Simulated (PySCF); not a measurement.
# BClO (boron chloride oxide): levels of theory compared

We compute a comparison of 6 runs (B3LYP/6-31G*, B3LYP/def2-TZVPP, TPSS/def2-TZVPP, wB97M-V/def2-TZVPP, wB97X/def2-TZVPP, SCS-MP2/def2-TZVPP) of BClO (boron chloride oxide). Input form: a Python script.

The calculation is run with PySCF 2.14.0.

1 further run of the same task is left out (set aside as unsound or not needed). Runs told in other sessions of the task aren't counted.

## (1) The molecule

The species is BClO (3 atoms), meant as a singlet with charge 0. SMILES: `O=BCl`. The shape is that of a GFN2-xTB optimisation.

Bond lengths: O1–B2 1.193 Å, B2–Cl3 1.639 Å. Angles: O1–B2–Cl3 179.9°.

## (2) A single-point energy at B3LYP/6-31G(d) (spherical functions) (run 1)

Contents of input.py:

```python
# boron chloride oxide
from pyscf import gto, dft

mol = gto.Mole()
mol.atom = '''
O      1.926689     1.145552     1.184839
B      0.213690     0.125894     0.131279
Cl    -2.140379    -1.271427    -1.316119
'''
mol.verbose = 4
mol.spin = 0
mol.basis = '6-31g*'
mol.unit = 'bohr'
mol.max_memory = 1860
mol.build()

ks = dft.RKS(mol)
ks.xc = 'b3lyp'
ks.conv_tol = 1e-10
ks.grids.level = 5
ks.kernel()
if not ks.converged:
    ks = ks.newton().run(ks.mo_coeff, ks.mo_occ)

e_tot = ks.e_tot
print('E = %.10f Eh' % e_tot)
```

The run is started by

```
$ OMP_NUM_THREADS=1 python input.py
```

The program printed:

```text
PySCF version 2.14.0

[... 71 lines left out ...]
converged SCF energy = -560.341537530906
E = -560.3415375309 Eh
```

Wall time 3.9 s (1 thread of Arm Neoverse V2, shared host); peak memory 0.26 GiB.

## (3) A single-point energy at B3LYP/def2-TZVPP (run 2)

Contents of run.py:

```python
from pyscf import gto, dft

mol = gto.M(
    atom='O 1.019560 0.606200 0.626990; B 0.113080 0.066620 0.069470; Cl -1.132640 -0.672810 -0.696460',
    basis='def2-tzvpp',
    verbose=4,
    max_memory=1860,
    charge=0,
    spin=0,
)

calc0 = dft.RKS(mol)
calc0.xc = 'b3lyp'
calc0.grids.level = 5
calc0.conv_tol = 1e-10
calc0.kernel()
if not calc0.converged:
    calc0 = calc0.newton().run(calc0.mo_coeff, calc0.mo_occ)

e_tot = calc0.e_tot
print('E(%s) = %.9f' % ('B3LYP', e_tot))
```

The run is started by

```
$ OMP_NUM_THREADS=1 python run.py
```

The program printed:

```text
PySCF version 2.14.0

[... 73 lines left out ...]
converged SCF energy = -560.425147982472
E(B3LYP) = -560.425147982
```

Run time: 10 s. Hardware: 1 thread of Arm Neoverse V2, shared host; peak memory 0.52 GiB.

Run 3 isn't shown in full; the table further down has it.

## (4) A single-point energy at wB97M-V/def2-TZVPP (run 4)

Contents of run.py:

```python
# boron chloride oxide
from pyscf import gto, dft

mol = gto.M(
    atom='''
O      1.926689     1.145552     1.184839
B      0.213690     0.125894     0.131279
Cl    -2.140379    -1.271427    -1.316119
''',
    max_memory=1860,
    charge=0,
    unit='bohr',
    verbose=3,
    basis='def2-tzvpp',
)

mf = dft.RKS(mol)
mf.xc = 'wb97m-v'
mf.conv_tol = 1e-10
mf.nlcgrids.level = 1
mf.grids.level = 5
mf.kernel()
if not mf.converged:
    mf = mf.newton().run(mf.mo_coeff, mf.mo_occ)

e_final = mf.e_tot
print('E = %.10f Eh' % e_final)
```

The run is started by

```
$ OMP_NUM_THREADS=1 python run.py
```

The program printed:

```text
converged SCF energy = -560.358871018505
E = -560.3588710185 Eh
```

Wall time 38 s (1 thread of Arm Neoverse V2, shared host); peak memory 0.55 GiB.

Run 5 isn't shown in full; the table further down has it.

## (5) The energy at SCS-MP2/def2-TZVPP (run 6)

Contents of run.py:

```python
from pyscf import gto, scf, mp

molecule = gto.M(
    atom='''
O        1.019560       0.606200       0.626990
B        0.113080       0.066620       0.069470
Cl      -1.132640      -0.672810      -0.696460
''',
    max_memory=1860,
    spin=0,
    verbose=3,
    basis='def2-tzvpp',
)

mf = scf.RHF(molecule)
mf.conv_tol = 1e-10
mf.kernel()
if not mf.converged:
    mf = mf.newton().run(mf.mo_coeff, mf.mo_occ)

pt = mp.MP2(mf, frozen=7).run()
etot = mf.e_tot + 1.2 * pt.e_corr_os + pt.e_corr_ss / 3
print('E(%s) = %.9f' % ('SCS-MP2', etot))
```

The run is started by

```
$ OMP_NUM_THREADS=1 python run.py
```

The program printed:

```text
converged SCF energy = -559.180481978536
E(RMP2) = -559.68763243176  E_corr = -0.507150453224218
E(SCS-RMP2) = -559.674727356727  E_corr = -0.494245378191315
E(SCS-MP2) = -559.674727357
```

It took 2.2 s on 1 thread of Arm Neoverse V2, shared host; peak memory 0.26 GiB.

## (6) The series

```csv
run,level,nlc grid,integration grid,energy (Eh),dipole moment (D) of the reference,HOMO energy (eV),LUMO energy (eV),wall time
1,B3LYP/6-31G* (spherical functions),–,5,-560.341538,2.33,-9.44,0.87,3.9 s
2,B3LYP/def2-TZVPP,–,5,-560.425148,2.86,-9.64,-0.25,10 s
3,TPSS/def2-TZVPP,–,5,-560.438609,2.73,-8.47,-0.53,22 s
4,wB97M-V/def2-TZVPP,1,5,-560.358871,2.89,-12.23,1.57,38 s
5,wB97X/def2-TZVPP,–,5,-560.375466,2.89,-12.37,2.10,15 s
6,SCS-MP2/def2-TZVPP,–,–,-559.674727,3.25,-13.55,2.63,2.2 s
```

## (7) Summary of results

| quantity | value |
| --- | --- |
| run 6: total energy | -559.67473 Eh |
| run 6: dipole moment (Hartree–Fock density) | 3.25 D |
| run 6: HOMO energy (Hartree–Fock orbitals) | -13.55 eV |
| run 6: LUMO energy (Hartree–Fock orbitals) | 2.63 eV |
| run 6: HOMO–LUMO gap (Hartree–Fock orbitals) | 16.18 eV |
| run 6: correlation energy (7 core orbitals frozen) | -494.2 mEh |

What this shows: Over runs 1, 2, 3, 4, 5 the dipole moment (its size) runs from 2.33 D (B3LYP/6-31G*) to 2.89 D (wB97X/def2-TZVPP). The two ends differ in method and basis. Over runs 1, 2, 3, 4, 5 the HOMO–LUMO gap runs from 7.95 eV (TPSS/def2-TZVPP) to 14.47 eV (wB97X/def2-TZVPP). Totals of different functionals can't be ranked against each other. All runs together took 91 s, the longest 38 s.
